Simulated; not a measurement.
# Molecular dynamics of BH$_{4}$NO

Input file:

```yaml
crystal:
  periodic: [false, false, false]
  atoms:
    - { symbol: B, position_ang: [0.078459, -0.22264, 0.146992] }
    - { symbol: "N", position_ang: [-0.031315, 0.057479, 1.501596] }
    - { symbol: H, position_ang: [-0.858848, 0.21413, 1.983863] }
    - { symbol: H, position_ang: [0.819171, 0.002698, 2.096348] }
    - { symbol: O, position_ang: [1.368351, -0.310505, -0.368705] }
    - { symbol: H, position_ang: [1.345396, -0.294864, -1.345601] }
    - { symbol: H, position_ang: [-0.970266, -0.322577, -0.464147] }
basis:
  gaussian: { orbitals: cc-pVDZ }
hamiltonian:
  xc: b3lyp
md:
  timestep: 0.5
  n_steps: 166
  ensemble: nve_milne
  temperature: 700.0
  initial_velocities: maxwell_boltzmann
  seed: 355599
```

Launched with:

```bash
$ dft run input.yaml --threads 2 --pin off --max-ram 3072MiB --backend cpu --events-out ev --progress --plain --runs-dir out
```

It goes on from the last frame of an earlier run, with new velocities.

Output, in part (one step line in 3, the closing report, with atoms numbered from 0):

```
md step     0: t =     0.00 fs  T =   700.0 K  F+E_penalty+E_count = -4281.17579327 eV  E_kin = 0.452410 eV  conserved = -4280.72338327 eV  (22 SCF iters)
md step     3: t =     1.50 fs  T =   660.8 K  F+E_penalty+E_count = -4281.15119601 eV  E_kin = 0.427063 eV  conserved = -4280.72413282 eV  (23 SCF iters)
md step     6: t =     3.00 fs  T =   541.3 K  F+E_penalty+E_count = -4281.07374477 eV  E_kin = 0.349846 eV  conserved = -4280.72389897 eV  (24 SCF iters)
md step     9: t =     4.50 fs  T =   462.3 K  F+E_penalty+E_count = -4281.02246188 eV  E_kin = 0.298811 eV  conserved = -4280.72365056 eV  (23 SCF iters)
md step    12: t =     6.00 fs  T =   392.9 K  F+E_penalty+E_count = -4280.97759740 eV  E_kin = 0.253925 eV  conserved = -4280.72367242 eV  (25 SCF iters)
md step    15: t =     7.50 fs  T =   409.2 K  F+E_penalty+E_count = -4280.98830782 eV  E_kin = 0.264479 eV  conserved = -4280.72382871 eV  (24 SCF iters)
md step    18: t =     9.00 fs  T =   477.9 K  F+E_penalty+E_count = -4281.03289465 eV  E_kin = 0.308865 eV  conserved = -4280.72402932 eV  (23 SCF iters)
md step    21: t =    10.50 fs  T =   507.5 K  F+E_penalty+E_count = -4281.05209383 eV  E_kin = 0.328028 eV  conserved = -4280.72406562 eV  (24 SCF iters)
md step    24: t =    12.00 fs  T =   598.3 K  F+E_penalty+E_count = -4281.11050277 eV  E_kin = 0.386701 eV  conserved = -4280.72380127 eV  (24 SCF iters)
md step    27: t =    13.50 fs  T =   558.6 K  F+E_penalty+E_count = -4281.08465641 eV  E_kin = 0.361055 eV  conserved = -4280.72360102 eV  (23 SCF iters)
md step    30: t =    15.00 fs  T =   408.3 K  F+E_penalty+E_count = -4280.98755052 eV  E_kin = 0.263878 eV  conserved = -4280.72367275 eV  (24 SCF iters)
md step    33: t =    16.50 fs  T =   390.1 K  F+E_penalty+E_count = -4280.97598830 eV  E_kin = 0.252124 eV  conserved = -4280.72386407 eV  (24 SCF iters)
md step    36: t =    18.00 fs  T =   412.5 K  F+E_penalty+E_count = -4280.99066346 eV  E_kin = 0.266591 eV  conserved = -4280.72407262 eV  (22 SCF iters)
md step    39: t =    19.50 fs  T =   332.0 K  F+E_penalty+E_count = -4280.93867589 eV  E_kin = 0.214555 eV  conserved = -4280.72412088 eV  (24 SCF iters)
md step    42: t =    21.00 fs  T =   374.2 K  F+E_penalty+E_count = -4280.96565038 eV  E_kin = 0.241843 eV  conserved = -4280.72380771 eV  (23 SCF iters)
md step    45: t =    22.50 fs  T =   268.4 K  F+E_penalty+E_count = -4280.89712957 eV  E_kin = 0.173471 eV  conserved = -4280.72365845 eV  (23 SCF iters)
md step    48: t =    24.00 fs  T =   230.3 K  F+E_penalty+E_count = -4280.87258544 eV  E_kin = 0.148858 eV  conserved = -4280.72372760 eV  (24 SCF iters)
md step    51: t =    25.50 fs  T =   380.8 K  F+E_penalty+E_count = -4280.96999495 eV  E_kin = 0.246130 eV  conserved = -4280.72386527 eV  (24 SCF iters)
md step    54: t =    27.00 fs  T =   383.8 K  F+E_penalty+E_count = -4280.97206525 eV  E_kin = 0.248043 eV  conserved = -4280.72402238 eV  (24 SCF iters)
md step    57: t =    28.50 fs  T =   393.4 K  F+E_penalty+E_count = -4280.97826481 eV  E_kin = 0.254245 eV  conserved = -4280.72401994 eV  (23 SCF iters)
md step    60: t =    30.00 fs  T =   560.1 K  F+E_penalty+E_count = -4281.08574827 eV  E_kin = 0.361966 eV  conserved = -4280.72378248 eV  (24 SCF iters)
md step    63: t =    31.50 fs  T =   480.3 K  F+E_penalty+E_count = -4281.03417527 eV  E_kin = 0.310414 eV  conserved = -4280.72376081 eV  (23 SCF iters)
md step    66: t =    33.00 fs  T =   497.4 K  F+E_penalty+E_count = -4281.04527319 eV  E_kin = 0.321462 eV  conserved = -4280.72381124 eV  (25 SCF iters)
md step    69: t =    34.50 fs  T =   620.5 K  F+E_penalty+E_count = -4281.12489470 eV  E_kin = 0.400998 eV  conserved = -4280.72389709 eV  (24 SCF iters)
md step    72: t =    36.00 fs  T =   510.5 K  F+E_penalty+E_count = -4281.05391387 eV  E_kin = 0.329911 eV  conserved = -4280.72400315 eV  (24 SCF iters)
md step    75: t =    37.50 fs  T =   472.1 K  F+E_penalty+E_count = -4281.02912486 eV  E_kin = 0.305108 eV  conserved = -4280.72401725 eV  (24 SCF iters)
md step    78: t =    39.00 fs  T =   660.3 K  F+E_penalty+E_count = -4281.15056976 eV  E_kin = 0.426778 eV  conserved = -4280.72379143 eV  (24 SCF iters)
md step    81: t =    40.50 fs  T =   523.6 K  F+E_penalty+E_count = -4281.06220034 eV  E_kin = 0.338423 eV  conserved = -4280.72377702 eV  (25 SCF iters)
md step    84: t =    42.00 fs  T =   442.4 K  F+E_penalty+E_count = -4281.00970559 eV  E_kin = 0.285916 eV  conserved = -4280.72378931 eV  (23 SCF iters)
md step    87: t =    43.50 fs  T =   510.8 K  F+E_penalty+E_count = -4281.05397938 eV  E_kin = 0.330157 eV  conserved = -4280.72382221 eV  (24 SCF iters)
md step    90: t =    45.00 fs  T =   393.6 K  F+E_penalty+E_count = -4280.97827010 eV  E_kin = 0.254357 eV  conserved = -4280.72391355 eV  (24 SCF iters)
md step    93: t =    46.50 fs  T =   386.6 K  F+E_penalty+E_count = -4280.97382161 eV  E_kin = 0.249883 eV  conserved = -4280.72393901 eV  (24 SCF iters)
md step    96: t =    48.00 fs  T =   482.7 K  F+E_penalty+E_count = -4281.03575860 eV  E_kin = 0.311954 eV  conserved = -4280.72380501 eV  (23 SCF iters)
md step    99: t =    49.50 fs  T =   334.1 K  F+E_penalty+E_count = -4280.93977250 eV  E_kin = 0.215955 eV  conserved = -4280.72381738 eV  (23 SCF iters)
md step   102: t =    51.00 fs  T =   451.9 K  F+E_penalty+E_count = -4281.01587796 eV  E_kin = 0.292074 eV  conserved = -4280.72380383 eV  (23 SCF iters)
md step   105: t =    52.50 fs  T =   626.8 K  F+E_penalty+E_count = -4281.12891631 eV  E_kin = 0.405104 eV  conserved = -4280.72381277 eV  (23 SCF iters)
md step   108: t =    54.00 fs  T =   418.7 K  F+E_penalty+E_count = -4280.99452240 eV  E_kin = 0.270581 eV  conserved = -4280.72394095 eV  (25 SCF iters)
md step   111: t =    55.50 fs  T =   420.6 K  F+E_penalty+E_count = -4280.99578753 eV  E_kin = 0.271816 eV  conserved = -4280.72397174 eV  (23 SCF iters)
md step   114: t =    57.00 fs  T =   477.5 K  F+E_penalty+E_count = -4281.03246325 eV  E_kin = 0.308623 eV  conserved = -4280.72384020 eV  (24 SCF iters)
md step   117: t =    58.50 fs  T =   278.9 K  F+E_penalty+E_count = -4280.90407624 eV  E_kin = 0.180244 eV  conserved = -4280.72383193 eV  (24 SCF iters)
md step   120: t =    60.00 fs  T =   352.5 K  F+E_penalty+E_count = -4280.95159461 eV  E_kin = 0.227818 eV  conserved = -4280.72377628 eV  (24 SCF iters)
md step   123: t =    61.50 fs  T =   477.7 K  F+E_penalty+E_count = -4281.03250542 eV  E_kin = 0.308745 eV  conserved = -4280.72376009 eV  (23 SCF iters)
md step   126: t =    63.00 fs  T =   328.4 K  F+E_penalty+E_count = -4280.93614360 eV  E_kin = 0.212223 eV  conserved = -4280.72392055 eV  (23 SCF iters)
md step   129: t =    64.50 fs  T =   510.1 K  F+E_penalty+E_count = -4281.05364362 eV  E_kin = 0.329673 eV  conserved = -4280.72397034 eV  (24 SCF iters)
md step   132: t =    66.00 fs  T =   598.5 K  F+E_penalty+E_count = -4281.11067974 eV  E_kin = 0.386792 eV  conserved = -4280.72388803 eV  (24 SCF iters)
md step   135: t =    67.50 fs  T =   402.6 K  F+E_penalty+E_count = -4280.98402102 eV  E_kin = 0.260173 eV  conserved = -4280.72384784 eV  (24 SCF iters)
md step   138: t =    69.00 fs  T =   510.5 K  F+E_penalty+E_count = -4281.05368405 eV  E_kin = 0.329923 eV  conserved = -4280.72376113 eV  (24 SCF iters)
md step   141: t =    70.50 fs  T =   615.6 K  F+E_penalty+E_count = -4281.12159400 eV  E_kin = 0.397861 eV  conserved = -4280.72373342 eV  (24 SCF iters)
md step   144: t =    72.00 fs  T =   386.2 K  F+E_penalty+E_count = -4280.97356382 eV  E_kin = 0.249625 eV  conserved = -4280.72393920 eV  (24 SCF iters)
md step   147: t =    73.50 fs  T =   467.1 K  F+E_penalty+E_count = -4281.02585727 eV  E_kin = 0.301878 eV  conserved = -4280.72397974 eV  (24 SCF iters)
md step   150: t =    75.00 fs  T =   422.7 K  F+E_penalty+E_count = -4280.99709740 eV  E_kin = 0.273189 eV  conserved = -4280.72390851 eV  (23 SCF iters)
md step   153: t =    76.50 fs  T =   279.5 K  F+E_penalty+E_count = -4280.90444481 eV  E_kin = 0.180614 eV  conserved = -4280.72383117 eV  (24 SCF iters)
md step   156: t =    78.00 fs  T =   494.6 K  F+E_penalty+E_count = -4281.04338411 eV  E_kin = 0.319662 eV  conserved = -4280.72372162 eV  (24 SCF iters)
md step   159: t =    79.50 fs  T =   579.1 K  F+E_penalty+E_count = -4281.09797343 eV  E_kin = 0.374249 eV  conserved = -4280.72372487 eV  (23 SCF iters)
md step   162: t =    81.00 fs  T =   410.1 K  F+E_penalty+E_count = -4280.98898645 eV  E_kin = 0.265020 eV  conserved = -4280.72396602 eV  (24 SCF iters)
md step   165: t =    82.50 fs  T =   610.5 K  F+E_penalty+E_count = -4281.11853962 eV  E_kin = 0.394584 eV  conserved = -4280.72395588 eV  (25 SCF iters)
md step   166: t =    83.00 fs  T =   651.3 K  F+E_penalty+E_count = -4281.14470147 eV  E_kin = 0.420934 eV  conserved = -4280.72376741 eV  (23 SCF iters)
Total energy: -4281.14490801 eV, -157.3291735050 hartree
Atom 0 at     0.099729    -0.191768     0.140009 Å, force     1.053865    -0.020201     1.281882 eV/Å
Atom 1 at    -0.059129     0.059206     1.555980 Å, force     1.303181     0.081887    -1.272395 eV/Å
Atom 2 at    -0.906724     0.002967     2.088775 Å, force    -0.457247     0.070750    -0.081631 eV/Å
Atom 3 at     0.746957     0.350512     2.128105 Å, force    -0.464790    -0.398097    -0.397078 eV/Å
Atom 4 at     1.378860    -0.335074    -0.408668 Å, force    -0.647153     0.363423     0.219192 eV/Å
Atom 5 at     1.277646    -0.402799    -1.373148 Å, force     0.205256    -0.024596     0.359798 eV/Å
Atom 6 at    -0.790823    -0.316402    -0.619810 Å, force    -0.993112    -0.073167    -0.109768 eV/Å
Dipole moment:    -0.133749     0.062723     0.067345 e Å
```

All steps were run. The conserved energy stayed within 0.11 meV per atom of its start (net change -0.055 meV per atom), so the integration is sound. A run of 0.083 ps of so small a system gives no equilibrium averages.

The same pairs are bonded in the first frame and the last. Pairs count as bonded within 1.25 times the sum of covalent radii (0.12 Å more for H–H).

Last frame:

```xyz
7
Properties=species:S:1:pos:R:3
B 0.100 -0.192 0.140
N -0.059 0.059 1.556
H -0.907 0.003 2.089
H 0.747 0.350 2.128
O 1.379 -0.335 -0.409
H 1.278 -0.403 -1.373
H -0.791 -0.316 -0.620
```

Time of the run: 97 s on 2 threads of AMD EPYC 7B13 (Zen 3), on a shared host, peak memory 0.12 GiB.
